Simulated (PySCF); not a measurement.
**C3H6F2O (SMILES CC(O)(F)CF) at 6 levels**

Aim: a comparison of 6 runs (BLYP/cc-pVDZ, PBE/cc-pVDZ, SVWN5/cc-pVDZ, TPSS/cc-pVDZ, revPBE/cc-pVDZ, CCSD(T)/cc-pVDZ) of C3H6F2O. Input form: a Python script.

The calculation is run with PySCF 2.14.0.

### Step 1. The system as given

C3H6F2O: 12 atoms, total charge 0, spin state singlet. As SMILES, `CC(O)(F)CF`. Geometry: relaxed at PBE0-D4/def2-TZVP. This is one conformer, not always the lowest.

Bond lengths: C1–C2 1.509 Å, C2–O3 1.379 Å, C2–F4 1.391 Å, C2–C5 1.517 Å, C5–F6 1.374 Å, C1–H7 1.091 Å, C1–H8 1.089 Å, C1–H9 1.093 Å, O3–H10 0.962 Å, C5–H11 1.093 Å, C5–H12 1.092 Å. Some angles: C1–C2–O3 113.7°, C1–C2–F4 107.1°, C1–C2–C5 114.1°, O3–C2–F4 108.9°, O3–C2–C5 105.2°, F4–C2–C5 107.5°, C2–C5–F6 110.3°, C2–C1–H7 110.1°, C2–C1–H8 110.2°, C2–C1–H9 109.5°.

### Step 2. The energy at BLYP/cc-pVDZ (run 1)

File input.py:

```python
# CC(O)(F)CF
from pyscf import gto, dft

mol = gto.Mole()
mol.atom = '''
C     -2.312647     0.704868    -0.421976
C      0.391929    -0.158170    -0.683703
O      0.632302    -2.656766    -1.385547
F      1.511970     1.353422    -2.519194
C      1.942072     0.101667     1.712848
F      1.805444     2.531666     2.616137
H     -3.296060    -0.454857     0.969430
H     -2.376709     2.674907     0.170831
H     -3.269604     0.536682    -2.244050
H     -0.498132    -2.991625    -2.769583
H      1.214338    -1.188260     3.151496
H      3.910977    -0.349788     1.288226
'''
mol.unit = 'bohr'
mol.charge = 0
mol.spin = 0
mol.verbose = 3
mol.max_memory = 1860
mol.basis = 'cc-pvdz'
mol.build()

myscf = dft.RKS(mol, xc='blyp')
myscf.conv_tol = 1e-10
myscf.grids.level = 5
myscf.kernel()
if not myscf.converged:
    myscf = myscf.newton().run(myscf.mo_coeff, myscf.mo_occ)

e_tot = myscf.e_tot
print('E(%s) = %.9f' % ('BLYP', e_tot))
```

The run is started by

```sh
$ OMP_NUM_THREADS=1 python input.py
```

Standard output:

```text
converged SCF energy = -392.745355912639
E(BLYP) = -392.745355913
```

Wall time 39 s (1 thread of Arm Neoverse V2, shared host); peak memory 0.63 GiB.

### Step 3. The energy at PBE/cc-pVDZ (run 2)

File job.py:

```python
from pyscf import gto, dft

mol = gto.M(
    atom='''
C       -1.223800       0.373000      -0.223300
C        0.207400      -0.083700      -0.361800
O        0.334600      -1.405900      -0.733200
F        0.800100       0.716200      -1.333100
C        1.027700       0.053800       0.906400
F        0.955400       1.339700       1.384400
H       -1.744200      -0.240700       0.513000
H       -1.257700       1.415500       0.090400
H       -1.730200       0.284000      -1.187500
H       -0.263600      -1.583100      -1.465600
H        0.642600      -0.628800       1.667700
H        2.069600      -0.185100       0.681700
''',
    charge=0,
    verbose=3,
    basis='cc-pvdz',
    spin=0,
    max_memory=1860,
)

ks = dft.RKS(mol, xc='pbe')
ks.conv_tol = 1e-10
ks.grids.level = 5
ks.kernel()
if not ks.converged:
    ks = ks.newton().run(ks.mo_coeff, ks.mo_occ)

etot = ks.e_tot
print(f'total energy: {etot:.8f} hartree')
```

The run is started by

```sh
$ OMP_NUM_THREADS=1 python job.py
```

Standard output:

```text
converged SCF energy = -392.423672094651
total energy: -392.42367209 hartree
```

It took 40 s on 1 thread of Arm Neoverse V2, shared host; peak memory 0.62 GiB.

Runs 3 to 5 aren't shown in full; the table further down has their settings and results.

### Step 4. The energy at CCSD(T)/cc-pVDZ (run 6)

File run.py:

```python
from pyscf import gto, scf, cc

mol = gto.Mole()
mol.atom = '''
C     -1.223800     0.373000    -0.223300
C      0.207400    -0.083700    -0.361800
O      0.334600    -1.405900    -0.733200
F      0.800100     0.716200    -1.333100
C      1.027700     0.053800     0.906400
F      0.955400     1.339700     1.384400
H     -1.744200    -0.240700     0.513000
H     -1.257700     1.415500     0.090400
H     -1.730200     0.284000    -1.187500
H     -0.263600    -1.583100    -1.465600
H      0.642600    -0.628800     1.667700
H      2.069600    -0.185100     0.681700
'''
mol.verbose = 3
mol.max_memory = 1860
mol.basis = 'cc-pvdz'
mol.build()

myscf = scf.RHF(mol)
myscf.conv_tol = 1e-10
myscf.kernel()
if not myscf.converged:
    myscf = myscf.newton().run(myscf.mo_coeff, myscf.mo_occ)

mycc = cc.CCSD(myscf, frozen=6)
mycc.kernel()
e_t = mycc.ccsd_t()
e_final = mycc.e_tot + e_t
print('E = %.10f Eh' % e_final)
```

The run is started by

```sh
$ OMP_NUM_THREADS=1 python run.py
```

Standard output:

```text
converged SCF energy = -390.862723238635
E(CCSD) = -391.8820369129847  E_corr = -1.01931367434992
CCSD(T) correction = -0.0240476953480139
E = -391.9060846083 Eh
```

It took 4 min on 1 thread of Arm Neoverse V2, shared host; peak memory 1.4 GiB.

### Step 5. Overview of the runs

| run | level | integration grid | frozen core orbitals | energy (Eh) | dipole moment (D) of the reference | HOMO energy (eV) | LUMO energy (eV) | wall time |
| --- | --- | --- | --- | --- | --- | --- | --- | --- |
| 1 | BLYP/cc-pVDZ | 5 | – | -392.745356 | 2.26 | -6.84 | 0.57 | 39 s |
| 2 | PBE/cc-pVDZ | 5 | – | -392.423672 | 2.28 | -6.96 | 0.62 | 40 s |
| 3 | SVWN5/cc-pVDZ | 5 | – | -389.949503 | 2.36 | -7.10 | 0.45 | 26 s |
| 4 | TPSS/cc-pVDZ | 5 | – | -392.896154 | 2.33 | -7.10 | 0.88 | 86 s |
| 5 | revPBE/cc-pVDZ | 5 | – | -392.721967 | 2.26 | -6.91 | 0.70 | 39 s |
| 6 | CCSD(T)/cc-pVDZ | – | 6 | -391.906085 | 2.81 | -13.12 | 4.60 | 4 min |

### Step 6. What came out

```
                                          quantity          value
                               run 6: total energy  -391.90608 Eh
       run 6: dipole moment (Hartree–Fock density)         2.81 D
        run 6: HOMO energy (Hartree–Fock orbitals)      -13.12 eV
        run 6: LUMO energy (Hartree–Fock orbitals)        4.60 eV
      run 6: HOMO–LUMO gap (Hartree–Fock orbitals)       17.72 eV
run 6: correlation energy (6 core orbitals frozen)    -1043.4 mEh
                             run 6: (T) correction     -24.05 mEh
                              run 6: T1 diagnostic          0.010
```

Over runs 1, 2, 3, 4, 5 the dipole moment (its size) runs from 2.26 D (BLYP/cc-pVDZ) to 2.36 D (SVWN5/cc-pVDZ). Over runs 1, 2, 3, 4, 5 the HOMO–LUMO gap runs from 7.41 eV (BLYP/cc-pVDZ) to 7.98 eV (TPSS/cc-pVDZ). Totals of different functionals can't be ranked against each other. All runs together took 7.8 min, the longest 4 min.
